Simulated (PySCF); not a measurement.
Gas-phase reaction: 4 CH3SiH + C4H8 (1-butene) ⇌ 4 vinylsilane

Computed with PySCF (xtb for GFN2) and rigid-rotor harmonic-oscillator thermochemistry at 1 bar. † marks an energy on the PBE0/def2-TZVP geometry and frequencies; other levels use their own. MP2 freezes the core. All species are closed-shell singlets. CH3SiH: computed as isolated molecules; such fragments, hydroxides, amides, oligomers or adducts are transient or little studied in the gas. MP2 isn't extrapolated to the basis-set limit.

```json
[
 {"level": "GFN2-xTB", "ΔH°(298 K), kJ": "-445"},
 {"level": "HF/def2-TZVP†", "ΔH°(298 K), kJ": "-502"},
 {"level": "M06-2X/def2-TZVP†", "ΔH°(298 K), kJ": "(withheld)"},
 {"level": "MP2/def2-SVP†", "ΔH°(298 K), kJ": "-473"},
 {"level": "PBE/def2-SVP", "ΔH°(298 K), kJ": "(withheld)"},
 {"level": "PBE/def2-TZVP†", "ΔH°(298 K), kJ": "(withheld)"},
 {"level": "PBE0/def2-QZVP†", "ΔH°(298 K), kJ": "-445"},
 {"level": "PBE0/def2-TZVP", "ΔH°(298 K), kJ": "-448"},
 {"level": "LDA/def2-TZVP†", "ΔH°(298 K), kJ": "(withheld)"},
 {"level": "ωB97M-V/def2-TZVP†", "ΔH°(298 K), kJ": "-438"}
]
```

Question: Complete the blanks.

Answer: 
- M06-2X/def2-TZVP†, ΔH°(298 K), kJ: -432
- PBE/def2-SVP, ΔH°(298 K), kJ: -431
- PBE/def2-TZVP†, ΔH°(298 K), kJ: -438
- LDA/def2-TZVP†, ΔH°(298 K), kJ: -445
